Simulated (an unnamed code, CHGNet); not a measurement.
Elastic constant C12 (GPa) of 22 elemental solids other than molecular ones, computed with the machine-learned potential CHGNet-r²SCAN (trained on r²SCAN data) and with r²SCAN (plane waves, PAW; the unnamed code). The set holds measured phases with no doubt noted on the run or the magnetic state but for the caveats below. 4 more of the class have both values but aren't in it, for one of these reasons: built or high-temperature cells, doubts on the run or the magnetic state, unlike cells, values of zero, layered or molecular crystals. Solids without a value at one level (not run, failed, or a magnetic order lost), or held back for tests, aren't counted.

All rows, in order of the shift (worked out from unrounded values):

| solid | CHGNet-r²SCAN | r²SCAN | shift (%) |
|---|---|---|---|
| hcp Be | 66.8 | 18.6 | -72 |
| diamond | 331 | 120 | -64 |
| hcp Cd | 79.6 | 41.3 | -48 |
| hcp Os | 443 | 237 | -46 |
| bcc K | 5.85 | 3.21 | -45 |
| fcc Ir | 366 | 249 | -32 |
| hcp Ti | 126 | 89.1 | -29 |
| hcp Zr | 82.6 | 65.1 | -21 |
| fcc Sr | 12.5 | 10.2 | -19.0 |
| diamond-structure Si | 71.2 | 61.6 | -13.5 |
| fcc Ag | 103 | 92.7 | -10.2 |
| hcp Sc | 46.4 | 42.9 | -7.6 |
| fcc Ca | 16.2 | 15.5 | -4.4 |
| hcp Mg | 26.4 | 26.0 | -1.6 |
| fcc Cu | 145 | 143 | -1.1 |
| bcc Na | 6.67 | 7.10 | +6.3 |
| fcc Al | 56.9 | 73.3 | +29 |
| diamond-structure Ge | 33.9 | 43.8 | +29 |
| hcp Tl | 22.7 | 30.0 | +32 |
| fcc Pb | 29.7 | 40.9 | +38 |
| hcp Y | 19.5 | 29.1 | +50 |
| bcc Li | 7.40 | 12.2 | +65 |

The shift from CHGNet-r²SCAN to r²SCAN has a median of -8.9 %, and eight in ten lie between -48 % and +37 %; r²SCAN is the larger in 7 of 22. Each level is at its own cell, so the shift holds the change of volume too.

The unnamed code's runs of these crystals have no spin polarisation. A magnetic state wasn't tried for hcp Sc, hcp Ti, hcp Y with meta-GGA or hybrid levels, which favour moments.

Spin–orbit coupling is left out, also for the solids with elements from indium on (hcp Os, hcp Tl, fcc Ir, fcc Pb); its size isn't shown.

Each level is taken at its own relaxed cell. The unnamed code's density-functional and Hartree–Fock values are scalar-relativistic unless marked +SOC, with PAW data made under PBE.
